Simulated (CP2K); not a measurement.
**C2H3Si (SMILES [C]#C[SiH3]) at GFN2-xTB**

Aim: the energy difference between two shapes of C2H3Si at GFN2-xTB, from 2 runs. 

The calculation is run with CP2K 2026.2.

2 further runs of the same task are left out: 1 that didn't finish, 1 set aside as unsound or not needed.

### Step 1. The molecule

C2H3Si: 6 atoms, total charge 0, spin state doublet. As SMILES, `[C]#C[SiH3]`. Geometry: relaxed at PBE0-D4/def2-TZVP.

Bond lengths: C1–C2 1.212 Å, C2–Si3 1.827 Å, Si3–H4 1.482 Å, Si3–H5 1.482 Å, Si3–H6 1.482 Å. Angles: C1–C2–Si3 179.9°, C2–Si3–H4 108.8°, C2–Si3–H5 108.8°, C2–Si3–H6 108.8°, H4–Si3–H5 110.1°, H4–Si3–H6 110.1°, H5–Si3–H6 110.1°.

### Step 2. Energy and forces at GFN2-xTB

Contents of calc.inp:

```
&GLOBAL
    PROJECT_NAME calc
    RUN_TYPE ENERGY_FORCE
    PRINT_LEVEL MEDIUM
&END
&FORCE_EVAL
    METHOD Quickstep
    &DFT
        MULTIPLICITY 2
        UNRESTRICTED_KOHN_SHAM T
        ! Quickstep
        &QS
            METHOD XTB
            EPS_DEFAULT 1.0E-10
            &XTB
                GFN_TYPE TBLITE
                &TBLITE
                    METHOD GFN2
                &END
                CHECK_ATOMIC_CHARGES F
            &END
        &END
        &POISSON
            PERIODIC NONE
            POISSON_SOLVER ANALYTIC
        &END
        &SCF
            SCF_GUESS ATOMIC
            EPS_SCF 1.0E-07
            MAX_SCF 150
            ADDED_MOS 8
            &DIAGONALIZATION
                ALGORITHM STANDARD
            &END
            &MIXING
                METHOD DIRECT_P_MIXING
                ALPHA 0.4
            &END
        &END
        &PRINT
            &MOMENTS
                PERIODIC F
                REFERENCE COM
                MAX_MOMENT 1
            &END
            &MO ON
                ENERGIES T
                OCCUPATION_NUMBERS T
                NDIGITS 6
                &EACH
                    QS_SCF 0
                &END
                ADD_LAST NUMERIC
            &END
            &HIRSHFELD OFF
            &END
        &END
    &END
    &SUBSYS
        &CELL
            ABC 18.6 19.4 18.3
            PERIODIC NONE
        &END
        &COORD
            UNIT bohr
            C      2.0783208    -3.6730607     2.0172826
            C      1.0656166    -1.8785767     1.0183734
            Si    -0.4654395     0.8265662    -0.4856596
            H     -2.7419926    -0.0674632    -1.8504198
            H      1.3345246     2.0014089    -2.2812774
            H     -1.1916613     2.6698051     1.4943954
        &END
        &TOPOLOGY
            &CENTER_COORDINATES
            &END
        &END
    &END
    &PRINT
        &FORCES ON
        &END
    &END
&END
```

Started as:

```sh
OMP_NUM_THREADS=1 cp2k.psmp -i calc.inp -o calc.out
```

Output (excerpt; [...] marks lines left out):

```text
CP2K| version string:                                       CP2K version 2026.2
[...]
 GLOBAL| Method name                                                        CP2K
[...]
 GLOBAL| Run type                                                   ENERGY_FORCE
[...]
                             - Atoms:                                          6
[...]
                             - Spherical basis functions:                     20
[...]
 Number of electrons:                                                          8
[...]
  *** SCF run converged in    26 steps ***
[...]
  Fermi energy:                                                -0.37458068990766
[...]
 TB_DIPOLE| Moment [Debye]         -0.68132077       1.20544139      -0.67087809
 TB_DIPOLE| Derivative [a.u.]       0.00000000       0.00000000       0.00000000
[...]
 ENERGY| Total FORCE_EVAL ( QS ) energy [hartree]             -7.357258066468025
 FORCES| Atomic forces [hartree/bohr]
 FORCES|   Atom     x               y               z               |f|
 FORCES|      1 -9.37644097E-03  1.66387675E-02 -9.26762820E-03   2.12286401E-02
 FORCES|      2  1.60058660E-02 -2.83521598E-02  1.57805026E-02   3.61808924E-02
 FORCES|      3 -1.08653814E-02  1.91836755E-02 -1.06294168E-02   2.44755882E-02
 FORCES|      4  4.93004651E-03  5.26867911E-04  3.20113141E-03   5.90171083E-03
 FORCES|      5 -2.71997941E-03 -3.36522223E-03  4.01311412E-03   5.90153315E-03
 FORCES|      6  2.02588929E-03 -4.63192887E-03 -3.09770309E-03   5.92914470E-03
 FORCES| Sum    -5.42101086E-17 -1.44849410E-16 -9.88792381E-17
 FORCES| Total atomic force                                       1.83567947E-16
[...]
```

Wall time 0.26 s (1 thread of Arm Neoverse V2, shared host).

### Step 3. The distorted shape at the same level

Contents of run.inp:

```
&FORCE_EVAL
 METHOD QUICKSTEP
 &DFT
  MULTIPLICITY 2
  UNRESTRICTED_KOHN_SHAM T
  &QS
   METHOD XTB
   EPS_DEFAULT 1.0E-10
   &XTB
    GFN_TYPE TBLITE
    &TBLITE
     METHOD GFN2
    &END TBLITE
    CHECK_ATOMIC_CHARGES F
   &END XTB
  &END QS
  &POISSON
   PERIODIC NONE
   POISSON_SOLVER ANALYTIC
  &END POISSON
  &SCF
   SCF_GUESS ATOMIC
   EPS_SCF 1.0E-07
   MAX_SCF 150
   ADDED_MOS 8
   &DIAGONALIZATION
    ALGORITHM STANDARD
   &END DIAGONALIZATION
   &MIXING
    METHOD DIRECT_P_MIXING
    ALPHA 0.4
   &END MIXING
  &END SCF
  &PRINT
   &MOMENTS
    PERIODIC F
    REFERENCE COM
    MAX_MOMENT 1
   &END MOMENTS
   &MO ON
    ENERGIES T
    OCCUPATION_NUMBERS T
    NDIGITS 6
    &EACH
     QS_SCF 0
    &END EACH
    ADD_LAST NUMERIC
   &END MO
   &HIRSHFELD OFF
   &END HIRSHFELD
  &END PRINT
 &END DFT
 &SUBSYS
  &CELL
   ABC 18.5 19.4 18.3
   PERIODIC NONE
  &END CELL
  &COORD
   UNIT bohr
   C      1.9527012    -3.7469244     2.2204962
   C      1.1122474    -1.8525288     0.9628325
   Si    -0.4883865     0.8343557    -0.3233359
   H     -2.7962958     0.0815096    -2.0689213
   H      1.2586804     2.0106875    -2.1694642
   H     -1.2151733     2.7237019     1.4986530
  &END COORD
  &TOPOLOGY
   &CENTER_COORDINATES
   &END CENTER_COORDINATES
  &END TOPOLOGY
 &END SUBSYS
 &PRINT
  &FORCES ON
  &END FORCES
 &END PRINT
&END FORCE_EVAL

&GLOBAL
 PROJECT run
 RUN_TYPE ENERGY_FORCE
 PRINT_LEVEL MEDIUM
&END GLOBAL
```

Started as:

```sh
OMP_NUM_THREADS=1 cp2k.psmp -i run.inp -o run.out
```

Output (excerpt; [...] marks lines left out):

```text
CP2K| version string:                                       CP2K version 2026.2
[...]
 GLOBAL| Method name                                                        CP2K
[...]
 GLOBAL| Run type                                                   ENERGY_FORCE
[...]
                             - Atoms:                                          6
[...]
                             - Spherical basis functions:                     20
[...]
 Number of electrons:                                                          8
[...]
  *** SCF run converged in    34 steps ***
[...]
  Fermi energy:                                                -0.38811200453193
[...]
 TB_DIPOLE| Moment [Debye]         -0.47202345       1.10933320      -0.21186874
 TB_DIPOLE| Derivative [a.u.]       0.00000000       0.00000000       0.00000000
[...]
 ENERGY| Total FORCE_EVAL ( QS ) energy [hartree]             -7.339539285729642
 FORCES| Atomic forces [hartree/bohr]
 FORCES|   Atom     x               y               z               |f|
 FORCES|      1 -4.30014746E-02  9.77359832E-02 -6.53702678E-02   1.25198727E-01
 FORCES|      2  5.60214366E-02 -1.23531072E-01  7.92110169E-02   1.57075499E-01
 FORCES|      3 -2.95685878E-02  2.31089956E-02 -4.59972504E-02   5.93639125E-02
 FORCES|      4  1.85304315E-02  3.00464832E-03  1.95186011E-02   2.70810005E-02
 FORCES|      5  7.77670268E-04 -2.39377551E-03  4.39538659E-03   5.06501289E-03
 FORCES|      6 -2.75947600E-03  2.07522063E-03  8.24251359E-03   8.93645784E-03
 FORCES| Sum    -3.72965547E-17  3.03576608E-18  9.02056208E-17
 FORCES| Total atomic force                                       9.76591157E-17
[...]
```

It took 0.28 s on 1 thread of Arm Neoverse V2, shared host.

### Step 4. Results

At GFN2-xTB:

```
                                                  quantity        value
                                 first shape: total energy  -7.35726 Eh
    first shape: dipole moment (from atomic charges alone)       1.54 D
           first shape: HOMO energy (highest over α and β)    -10.67 eV
            first shape: LUMO energy (lowest over α and β)     -9.71 eV
                     first shape: largest force on an atom   1.860 eV/Å
                             distorted shape: total energy  -7.33954 Eh
distorted shape: dipole moment (from atomic charges alone)       1.22 D
       distorted shape: HOMO energy (highest over α and β)    -11.06 eV
        distorted shape: LUMO energy (lowest over α and β)    -10.07 eV
                 distorted shape: largest force on an atom   8.077 eV/Å
                    energy change with the atoms displaced     0.482 eV
```

What this shows: With the atoms displaced the energy rises by 0.48 eV (11.1 kcal/mol). The first shape isn't relaxed at this level, so the change isn't measured from a minimum. The largest force (first shape) is 1.86 eV/Å: the shape isn't a stationary point for this species at this level. The dipole (first shape) comes from point charges on the atoms alone, without atomic dipoles, so it is partial. The dipole (distorted shape) comes from point charges on the atoms alone, without atomic dipoles, so it is partial.
